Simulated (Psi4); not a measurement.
# B2PLYP/def2-SVPD (density fitting for correlation) run of C2H5N (aziridine)

What is the vertical ionisation energy of C2H5N (aziridine) at B2PLYP/def2-SVPD (density fitting for correlation)? 

The results are computed with Psi4 1.11.

1 further run of the same task is left out (set aside as unsound or not needed). Runs told in other sessions of the task aren't counted.

**1. The system as given**

C2H5N has 8 atoms, charge 0, and is taken as a singlet. SMILES: `C1CN1`. Geometry: relaxed at PBE0-D4/def2-TZVP.

Bond lengths: C1–C2 1.474 Å, C1–N3 1.458 Å, C2–N3 1.458 Å, C1–H4 1.085 Å, C1–H5 1.084 Å, C2–H6 1.084 Å, C2–H7 1.085 Å, N3–H8 1.013 Å. Some angles: C1–C2–N3 59.6°, C2–C1–N3 59.6°, C1–N3–C2 60.7°, C1–C2–H6 119.8°, C1–C2–H7 117.8°, N3–C2–H6 114.9°, N3–C2–H7 118.8°, C2–C1–H4 117.8°, C2–C1–H5 119.8°, N3–C1–H4 118.8°.

**2. A single-point energy at B2PLYP/def2-SVPD (density fitting for correlation)**

The input, c2h5n.json:

```json
{
  "schema_name": "qcschema_input",
  "schema_version": 1,
  "molecule": {
    "schema_name": "qcschema_molecule",
    "schema_version": 2,
    "symbols": ["C", "C", "N", "H", "H", "H", "H", "H"],
    "geometry": [-0.83516446, 0.70460328, -0.99518647, 1.32624759, 0.07804569, 0.64757135, -1.22153786, -0.71665974, 1.33386319, -0.99000862, -0.27637245, -2.78980268, -1.60694751, 2.60281428, -0.98541658, 2.13667553, 1.51748787, 1.86007632, 2.6571439, -1.33361752, -0.01787681, -1.46640858, -2.57628252, 0.94679058],
    "molecular_charge": 0,
    "molecular_multiplicity": 1,
    "fix_symmetry": "c1"
  },
  "driver": "energy",
  "model": {
    "method": "b2plyp",
    "basis": "def2-SVPD"
  },
  "keywords": {
    "puream": true,
    "e_convergence": 1e-09,
    "d_convergence": 1e-08,
    "scf_type": "pk",
    "dft_radial_points": 99,
    "dft_spherical_points": 590,
    "num_frozen_docc": 3
  }
}
```

On the command line:

```sh
$ psi4 --qcschema c2h5n.json -n 1 --memory 2200MB
```

stdout:

```text
[...]
  Running in c1 symmetry.
[...]
  Nuclear repulsion =   76.577779533024326
[...]
  Multiplicity = 1
[...]
  Nalpha       = 12
  Nbeta        = 12
[...]
    Number of basis functions: 100
[...]
   @RKS iter   1:  -133.40528530879189   -1.68950e-01   4.86943e-03 DIIS/ADIIS
[...]
   @RKS iter  10:  -133.53174069861353   -6.33804e-12   5.05234e-09 DIIS
[...]
    Orbital Energies [Eh]
    ---------------------
    Doubly Occupied:
       1A    -14.843180     2A    -10.653383     3A    -10.652914
       4A     -1.082552     5A     -0.751351     6A     -0.704740
       7A     -0.600853     8A     -0.545728     9A     -0.441174
      10A     -0.409762    11A     -0.398965    12A     -0.315152
[...]
  @RKS Final Energy:  -133.53174069861353
   => Energetics <=
    Nuclear Repulsion Energy =             76.5777795330243265
    One-Electron Energy =                -330.6714755292467771
    Two-Electron Energy =                 129.9457497236386700
    DFT Exchange-Correlation Energy =      -9.3837944260297661
    Empirical Dispersion Energy =           0.0000000000000000
    VV10 Nonlocal Energy =                  0.0000000000000000
    Total Energy =                       -133.5317406986135325
[...]
 Multipole Moments:
 ------------------------------------------------------------------------------------
     Multipole            Electronic (a.u.)      Nuclear  (a.u.)        Total (a.u.)
 ------------------------------------------------------------------------------------
 L = 1.  Multiply by 2.5417464519 to convert [e a0] to [Debye]
 Dipole X            :         -0.6210873            0.9675909            0.3465036
 Dipole Y            :         -0.2496724            0.0092730           -0.2403994
 Dipole Z            :          0.7219523           -1.2695430           -0.5475907
 Magnitude           :                                                    0.6911673
[...]
```

The result, in JSON:

```text
{
 "driver": "energy",
 "model": {
  "method": "b2plyp",
  "basis": "def2-SVPD"
 },
 "success": true,
 "return_result": -133.68568617848086,
 "properties": {
  "calcinfo_nbasis": 100,
  "calcinfo_nmo": 100,
  "calcinfo_nalpha": 12,
  "calcinfo_nbeta": 12,
  "calcinfo_natom": 8,
  "nuclear_repulsion_energy": 76.57777953302433,
  "return_energy": -133.68568617848086,
  "scf_one_electron_energy": -330.6714755292468,
  "scf_two_electron_energy": 129.94574972363867,
  "scf_xc_energy": -9.383794426029766,
  "scf_dipole_moment": [0.34650360485087994, -0.24039942677443954, -0.5475906780260364],
  "scf_total_energy": -133.53174069861353,
  "scf_iterations": 10
 }
}
```

Run time: 14 s. Hardware: 1 thread of Intel Xeon 6975P-C (Granite Rapids), shared host; peak memory 1.1 GiB.

**3. The doublet cation, same level**

The input, job.in:

```
memory 2200 MB

molecule molecule1 {
  1 2
  C     -0.83516446     0.70460328    -0.99518647
  C      1.32624759     0.07804569     0.64757135
  N     -1.22153786    -0.71665974     1.33386319
  H     -0.99000862    -0.27637245    -2.78980268
  H     -1.60694751     2.60281428    -0.98541658
  H      2.13667553     1.51748787     1.86007632
  H      2.65714390    -1.33361752    -0.01787681
  H     -1.46640858    -2.57628252     0.94679058
  units au
  symmetry c1
  no_reorient
  no_com
}

set basis def2-SVPD
set reference uks
set puream true
set e_convergence 1e-09
set d_convergence 1e-08
set scf_type pk
set dft_radial_points 99
set dft_spherical_points 590
set num_frozen_docc 3
set maxiter 100

energy("b2plyp")
```

On the command line:

```sh
$ psi4 -i job.in -o job.out -n 1
```

job.out:

```text
[...]
  Running in c1 symmetry.
[...]
  Nuclear repulsion =   76.577779533024312
[...]
  Multiplicity = 2
[...]
  Nalpha       = 12
  Nbeta        = 11
[...]
    Number of basis functions: 100
[...]
   @UKS iter   1:  -133.12998296314913    1.06352e-01   3.04374e-03 ADIIS/DIIS
[...]
   @UKS iter  15:  -133.18572717732448   -1.76215e-12   5.59704e-09 DIIS
[...]
   @S^2 Observed:                7.561617084E-01
[...]
    Orbital Energies [Eh]
    ---------------------
    Alpha Occupied:
       1A    -15.232391     2A    -10.934332     3A    -10.933847
       4A     -1.414564     5A     -1.068391     6A     -0.980369
       7A     -0.903038     8A     -0.848666     9A     -0.732200
      10A     -0.716417    11A     -0.701075    12A     -0.661253
    Alpha Virtual:
      13A     -0.142068    14A     -0.105952    15A     -0.096640
      16A     -0.088472    17A     -0.081342    18A     -0.038073
      19A     -0.010550    20A     -0.000976    21A      0.021047
      22A      0.025701    23A      0.039541    24A      0.042840
      25A      0.060832    26A      0.076668    27A      0.082305
[...]
  @UKS Final Energy:  -133.18572717732448
   => Energetics <=
    Nuclear Repulsion Energy =             76.5777795330243123
    One-Electron Energy =                -323.5556841157633698
    Two-Electron Energy =                 123.0182614084452695
    DFT Exchange-Correlation Energy =      -9.2260840030306852
    Empirical Dispersion Energy =           0.0000000000000000
    VV10 Nonlocal Energy =                  0.0000000000000000
    Total Energy =                       -133.1857271773244804
  UHF NO Occupations:
  HONO-2 :   10  A 1.9994743
  HONO-1 :   11  A 1.9982995
[...]
 Multipole Moments:
 ------------------------------------------------------------------------------------
     Multipole            Electronic (a.u.)      Nuclear  (a.u.)        Total (a.u.)
 ------------------------------------------------------------------------------------
 L = 1.  Multiply by 2.5417464519 to convert [e a0] to [Debye]
 Dipole X            :          4.6937692           -4.8738115           -0.1800423
 Dipole Y            :          0.0138147           -0.3866947           -0.3728800
 Dipole Z            :         -6.1704667            6.2651224            0.0946557
 Magnitude           :                                                    0.4247522
[...]
```

It took 32 s on 1 thread of Intel Xeon 6975P-C (Granite Rapids), shared host; peak memory 1.1 GiB.

**4. Summary of results**

At B2PLYP/def2-SVPD (density fitting for correlation), 3 core orbitals frozen:

| quantity | value |
| --- | --- |
| singlet C2H5N: total energy | -133.68569 Eh |
| singlet C2H5N: HOMO energy (SCF part's orbitals) | -8.58 eV |
| singlet C2H5N: LUMO energy (SCF part's orbitals) | 1.60 eV |
| singlet C2H5N: HOMO–LUMO gap (SCF part's orbitals) | 10.18 eV |
| doublet cation: total energy | -133.32628 Eh |
| doublet cation: HOMO energy (SCF part's orbitals) (highest over α and β) | -17.99 eV |
| doublet cation: LUMO energy (SCF part's orbitals) (lowest over α and β) | -10.30 eV |
| doublet cation: ⟨S²⟩ | 0.756 |
| vertical ionisation energy (to the doublet cation) | 9.780 eV |

In words: The vertical ionisation energy comes to 9.78 eV (944 kJ/mol). −ε(HOMO) before ionisation, 8.58 eV, is 1.20 eV below this ionisation energy.
